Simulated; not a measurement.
A run for the program: R-CCSD(T)/aug-cc-pVDZ on CHN (SMILES C#N).

Input:
```yaml
crystal:
  periodic: [false, false, false]
  atoms:
    - {symbol: C, position_ang: [0.28375139, -0.33623757, 3.77287694]}
    - {symbol: N, position_ang: [0.42247213, -0.43631576, 4.90671018]}
    - {symbol: H, position_ang: [0.15435704, -0.24267668, 2.71300230]}
basis:
  gaussian:
    orbitals: aug-cc-pVDZ
magnetization: {spin_polarized: false}
correlation: {method: ccsd_t, electrons: outside_noble_gas}
scf: {lower_state_search: off}
```

The head of its log:

```
WARN dft: RAYON_NUM_THREADS=1 ignored (pool sized by the plan → 1); use --threads N
Functional definition: HF
these checks for a lower state are left out or cut short: stability, starts, cluster_reference, orbital_swaps, neighbouring_geometries, increment
integrals: 0.02 GiB planned
555 factors; integrals over basis functions are off by at most 1.0e-3 eV
mean field: 0.07 GiB planned
mean field evaluation 1: about -2525.6707 eV, gradient 2.8e1 eV
mean field evaluation 2: about -2525.6736 eV, gradient 2.8e1 eV
mean field evaluation 4: about -2527.5807 eV, gradient 2.6e0 eV
mean field evaluation 8: about -2527.6107 eV, gradient 1.5e-4 eV
mean field -2527.61073867 eV, -92.8879813700 hartree, gradient 1.4e-6 eV, S^2 0.000000; 0 other end points of the search recorded, 0 dependent functions left out
2 core orbitals not correlated
reference -2527.61073867 eV, -92.8879813700 hartree; 5, 5 occupied and 48, 48 virtual orbitals, 555 factors
```

What total energy does the run end on?

-93.2028 hartree (reference determinant -92.8880, T1 diagnostic 0.014).
